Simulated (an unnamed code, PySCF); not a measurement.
Pair of molecules: HCl (SMILES Cl) (first 2 atoms) with H2S (SMILES S); geometry from B3LYP-D3(BJ)/def2-TZVP.
(charge 0, multiplicity 1):
```tsv
atom	x (Å)	y (Å)	z (Å)
Cl	-0.2347	0.3158	-0.7019
H	-0.5117	0.4862	0.5567
S	-0.9040	0.6145	2.9085
H	0.3900	0.3799	3.1828
H	-1.2186	-0.6900	2.9716
```

Basis-set superposition error: the interaction energy with monomers in their own basis, and in the dimer's basis (counterpoise).

Run with the unnamed code (Gaussian orbitals); PySCF for 6-31G* rows.

```
level                    uncorrected (kcal/mol)  counterpoise (kcal/mol)  difference
-----------------------  ----------------------  -----------------------  ----------
HF/aug-cc-pV(T+d)Z                        -0.75                    -0.68        0.07
BLYP/def2-TZVPPD                          -2.79                    -2.66        0.13
r2SCAN/def2-TZVPPD                        -4.12                    -4.03        0.09
B3LYP/6-31G*                              -3.58                    -3.11        0.46
B3LYP/def2-TZVPPD                         -2.97                    -2.85        0.12
wB97X-V/def2-TZVPPD                       -3.61                    -3.50        0.11
B2PLYP/def2-TZVPPD                        -3.28                    -3.03        0.25
SCS-MP2/aug-cc-pV(D+d)Z                   -3.49                    -2.35        1.14
CCSD/aug-cc-pV(D+d)Z                      -3.28                    -2.17        1.10
CCSD(T)/aug-cc-pV(T+d)Z                   -3.64                    -3.11        0.53
```

The error is largest for SCS-MP2/aug-cc-pV(D+d)Z (1.14 kcal/mol) and smallest for HF/aug-cc-pV(T+d)Z (0.07 kcal/mol).

The unnamed code is an electronic-structure program.
